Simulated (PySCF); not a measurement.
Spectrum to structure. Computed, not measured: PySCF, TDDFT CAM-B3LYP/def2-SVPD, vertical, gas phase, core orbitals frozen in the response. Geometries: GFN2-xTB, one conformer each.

```json
{"state": "S1", "E (eV)": "4.01", "λ (nm)": "309.3", "f": "0.0001"}
{"state": "S2", "E (eV)": "4.34", "λ (nm)": "285.7", "f": "0.107"}
{"state": "S3", "E (eV)": "4.50", "λ (nm)": "275.5", "f": "0.0000"}
{"state": "S4", "E (eV)": "6.00", "λ (nm)": "206.8", "f": "0.0014"}
{"state": "S5", "E (eV)": "6.02", "λ (nm)": "205.9", "f": "0.973"}
{"state": "S6", "E (eV)": "6.19", "λ (nm)": "200.3", "f": "0.0006"}
{"state": "S7", "E (eV)": "6.38", "λ (nm)": "194.3", "f": "0.0000"}
{"state": "S8", "E (eV)": "6.46", "λ (nm)": "191.8", "f": "0.065"}
```

Triplets computed (Tamm–Dancoff): 2.92, 3.73, 3.92 eV.

Orbital energies (eV): HOMO-3 -10.16, HOMO-2 -10.11, HOMO-1 -8.19, HOMO -7.81, LUMO -0.50, LUMO+1 0.32, LUMO+2 0.91.

**Question.** Which candidate is it?
A. `C#CC#CC1=CC[SiH2]1`
B. `C1=C[C@H]2C=C[C@@H]1C2`
C. `C=C(C)S[SiH2]NC`
D. `CN[Si@@H]1C[C@H](C)S1`

**Answer.** A. Its S1, at 4.01 eV, is the lowest among the candidates; the nearest of the others has S1 at 5.14 eV. S1 is HOMO-1→LUMO (93%). Löwdin shares by element: HOMO carbon 65% or more (atoms not listed hold the other 35%); LUMO carbon 64% or more (atoms not listed hold the other 36%). At the same level the other candidates give, for their lowest levels:
- `CN[Si@@H]1C[C@H](C)S1`: 5.32 eV (f 0.001); 5.81 eV (f 0.005); 5.91 eV (f 0.015); 6.36 eV (f 0.018); 6.66 eV (f 0.031); T1 4.93 eV; HOMO -7.86, LUMO 0.89 eV
- `C1=C[C@H]2C=C[C@@H]1C2`: 5.14 eV (f 0.000); 6.15 eV (f 0.025); 6.48 eV (f 0.018); 7.09 eV (f 0.036); 7.13 eV (f 0.175); T1 3.52 eV; HOMO -7.74, LUMO 0.78 eV
- `C=C(C)S[SiH2]NC`: 5.67 eV (f 0.080); 5.92 eV (f 0.002); 5.98 eV (f 0.041); 6.08 eV (f 0.025); 6.39 eV (f 0.027); T1 4.04 eV; HOMO -7.62, LUMO 0.89 eV

Without π bonds the low states are Rydberg-like; a valence basis with one diffuse set may place them up to an eV too high.

Time and hardware: 4 timed runs behind this (TDDFT CAM-B3LYP/def2-SVPD; inputs of 14 to 18 atoms) took 30 s to 2.2 min of wall time each, on one thread of various Arm Neoverse and Intel Xeon processors (where recorded). Some hosts were shared, so the times are rough.
